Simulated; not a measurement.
Molecular dynamics of C₅H₉N

Input file:

```yaml
crystal:
  periodic: [false, false, false]
  atoms:
    - { symbol: C, position_ang: [-1.85726, -1.475139, 0.979731] }
    - { symbol: C, position_ang: [-0.982993, -1.010401, 0.301383] }
    - { symbol: "N", position_ang: [-0.086715, -0.382564, -0.551006] }
    - { symbol: C, position_ang: [0.838048, -1.362286, -1.078346] }
    - { symbol: C, position_ang: [0.702753, 0.799447, 0.046902] }
    - { symbol: C, position_ang: [-0.278578, 1.93773, 0.587732] }
    - { symbol: H, position_ang: [-2.591546, -1.987397, 1.654436] }
    - { symbol: H, position_ang: [0.349371, -2.360048, -1.323481] }
    - { symbol: H, position_ang: [1.557724, -1.549955, -0.259464] }
    - { symbol: H, position_ang: [1.353575, -0.866312, -1.900665] }
    - { symbol: H, position_ang: [1.386157, 1.144295, -0.797632] }
    - { symbol: H, position_ang: [1.48654, 0.346366, 0.803552] }
    - { symbol: H, position_ang: [-0.547509, 1.918137, 1.656081] }
    - { symbol: H, position_ang: [0.099228, 2.934383, 0.396772] }
    - { symbol: H, position_ang: [-1.273935, 1.953983, 0.186201] }
basis:
  gaussian: { orbitals: STO-3G }
hamiltonian:
  xc: pbe0
  dispersion: d4
md:
  timestep: 0.5
  n_steps: 296
  ensemble: nvt_nose_hoover
  temperature: 700.0
  initial_velocities: maxwell_boltzmann
  seed: 772220
  nose_hoover: { tau: 100.0, chain_length: 5 }
scf:
  lower_state_search: "off"
```

Launched with:

```bash
$ dft run input.yaml --threads 1 --pin off --max-ram 2048MiB --backend cpu --events-out ev --progress --plain --runs-dir out
```

It goes on from the last frame of an earlier run, with new velocities.

Output, in part (step lines, the closing report, with atoms numbered from 0):

```
md step     0: t =     0.00 fs  T =   700.0 K  F+E_penalty+E_count = -6727.40144721 eV  E_kin = 1.176266 eV  conserved = -6726.22518122 eV  (14 SCF iters)
[... lines left out ...]
Total energy: -6726.86253468 eV, -247.2076385182 hartree
Atom 0 at    -1.679084    -1.606703     1.051179 Å, force    -2.740863    -2.308092     2.608713 eV/Å
Atom 1 at    -1.066584    -0.978043     0.274048 Å, force     3.610382     3.238859    -3.606133 eV/Å
Atom 2 at    -0.126407    -0.263463    -0.639363 Å, force    -1.207662    -1.953290     2.143999 eV/Å
Atom 3 at     0.816280    -1.413123    -1.092717 Å, force     2.079000     4.425426     2.319625 eV/Å
Atom 4 at     0.614190     0.745543     0.247793 Å, force    -0.790401    -0.386670    -0.539639 eV/Å
Atom 5 at    -0.220175     1.994773     0.443628 Å, force     0.100244     1.290102     3.023880 eV/Å
Atom 6 at    -2.343800    -2.181078     1.679787 Å, force     0.184402     0.163406    -0.046358 eV/Å
Atom 7 at     0.189214    -2.196434    -1.220496 Å, force    -2.332145    -3.649131    -1.476905 eV/Å
Atom 8 at     1.598742    -1.693513    -0.366019 Å, force    -0.301951     0.108459     0.390870 eV/Å
Atom 9 at     1.345493    -1.018985    -1.934325 Å, force     0.319533    -0.111323    -1.568663 eV/Å
Atom 10 at     1.352971     1.129849    -0.425124 Å, force     2.058718    -0.356807    -0.346633 eV/Å
Atom 11 at     0.979064     0.303284     1.218242 Å, force     0.087291     0.469066    -0.949210 eV/Å
Atom 12 at    -0.635643     2.137620     1.428044 Å, force    -1.194267    -1.241436     0.799883 eV/Å
Atom 13 at     0.330326     2.906083     0.487297 Å, force     2.063522     0.816479    -0.796763 eV/Å
Atom 14 at    -0.953494     2.242082    -0.254856 Å, force    -1.935801    -0.505048    -1.956665 eV/Å
Dipole moment:     0.296501     0.009458     0.125800 e Å
```

The steps, from the saved trajectory:

| time (fs) | T (K) | potential energy less start (eV) | conserved less start (meV/atom) |
| --- | --- | --- | --- |
| 0.0 | 700 | 0.000 | 0.00 |
| 4.5 | 792 | -0.155 | -0.10 |
| 9.0 | 681 | 0.033 | 0.02 |
| 13.5 | 778 | -0.133 | -0.21 |
| 18.0 | 632 | 0.116 | 0.03 |
| 22.5 | 710 | -0.016 | -0.15 |
| 27.0 | 683 | 0.031 | -0.04 |
| 31.5 | 567 | 0.231 | 0.08 |
| 36.0 | 699 | 0.013 | 0.06 |
| 40.5 | 681 | 0.046 | 0.06 |
| 45.0 | 647 | 0.110 | 0.20 |
| 49.5 | 542 | 0.288 | 0.04 |
| 54.0 | 579 | 0.229 | 0.03 |
| 58.5 | 705 | 0.022 | -0.10 |
| 63.0 | 533 | 0.318 | -0.01 |
| 67.5 | 721 | 0.005 | -0.23 |
| 72.0 | 488 | 0.414 | 0.28 |
| 76.5 | 638 | 0.166 | -0.08 |
| 81.0 | 550 | 0.329 | 0.20 |
| 85.5 | 515 | 0.398 | 0.13 |
| 90.0 | 771 | -0.019 | -0.03 |
| 94.5 | 596 | 0.289 | -0.08 |
| 99.0 | 702 | 0.129 | 0.08 |
| 103.5 | 729 | 0.103 | -0.09 |
| 108.0 | 837 | -0.054 | 0.09 |
| 112.5 | 664 | 0.262 | 0.13 |
| 117.0 | 775 | 0.097 | 0.12 |
| 121.5 | 954 | -0.176 | -0.06 |
| 126.0 | 565 | 0.511 | 0.34 |
| 130.5 | 934 | -0.093 | -0.28 |
| 135.0 | 757 | 0.241 | 0.10 |
| 139.5 | 707 | 0.348 | -0.02 |
| 144.0 | 845 | 0.150 | 0.06 |

The run went to its last step. The conserved energy stayed within 0.65 meV per atom of its start (net change 0.31 meV per atom), so the integration is sound. A run of 0.15 ps of so small a system gives no equilibrium averages. Limits of this set-up: minimal basis.

The same pairs are bonded in the first frame and the last. Pairs count as bonded within 1.25 times the sum of covalent radii (0.12 Å more for H–H).

Last frame:

```xyz
15
Properties=species:S:1:pos:R:3
C -1.679 -1.607 1.051
C -1.067 -0.978 0.274
N -0.126 -0.264 -0.639
C 0.816 -1.413 -1.093
C 0.614 0.746 0.248
C -0.220 1.995 0.444
H -2.344 -2.181 1.680
H 0.189 -2.196 -1.220
H 1.599 -1.694 -0.366
H 1.345 -1.019 -1.934
H 1.353 1.130 -0.425
H 0.979 0.303 1.218
H -0.636 2.138 1.428
H 0.330 2.906 0.487
H -0.954 2.242 -0.255
```

The run took 15 min on 1 thread of Intel(R) Xeon(R) Platinum 8259CL CPU @ 2.50GHz (Skylake/Cascade Lake) (shared host), peak memory 0.12 GiB.
